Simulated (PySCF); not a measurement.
Gas-phase reaction: HF + C4H8 (1-butene) + 2 CCl2 = C2HF + 4 CH2Cl

Energies from PySCF, thermal terms from the rigid-rotor harmonic-oscillator model, ideal gas at 1 bar. S°(298 K) at PBE0/def2-TZVP differs from the NASA 1993 table for C4H8 (1-butene) (-15 J/mol/K); whether the harmonic model or the table's entry is off was not settled. † marks an energy on the PBE0/def2-TZVP geometry and frequencies; other levels use their own. CCSD(T) freezes the core. 6-31G* has spherical d functions here. Open shells (unrestricted): CH2Cl (multiplicity 2); the rest are closed-shell singlets. B3LYP is the form with VWN-RPA correlation. CH2Cl: computed as isolated molecules; such fragments, hydroxides, amides, oligomers or adducts are transient or little studied in the gas. CCSD(T) isn't extrapolated to the basis-set limit. The harmonic model lacks anharmonicity and excited electronic states, which grow with temperature; levels with a mode under 35 cm⁻¹ are left out. Internal rotation in C4H8 (1-butene) is treated as a harmonic vibration of one conformer, which makes the entropy rough. Warning, large T1 diagnostic: CCl2 (CCSD(T)/def2-SVP†). Warning, point group unlike the PBE0 one: CH2Cl (B3LYP/6-31G*, HF/6-31G*).

| level | ΔE electronic, kJ | ΔH°(298 K), kJ | ΔS°(298 K), J/K | ΔG°(2000 K), kJ |
|---|---|---|---|---|
| B3LYP/6-31G* | 302 | 275 | 255 | -251 |
| CCSD(T)/def2-SVP† | 376 | 347 | 219 | -106 |
| HF/6-31G* | 115 | 85 | 223 | -373 |
| M06-2X/def2-TZVP† | 376 | 347 | 219 | -106 |
| PBE/def2-TZVP† | 380 | 351 | 219 | -102 |
| LDA/def2-TZVP† | 450 | 422 | 219 | -31 |
ΔH° is lowest at HF/6-31G* and highest at LDA/def2-TZVP†. No reference value is set beside these.
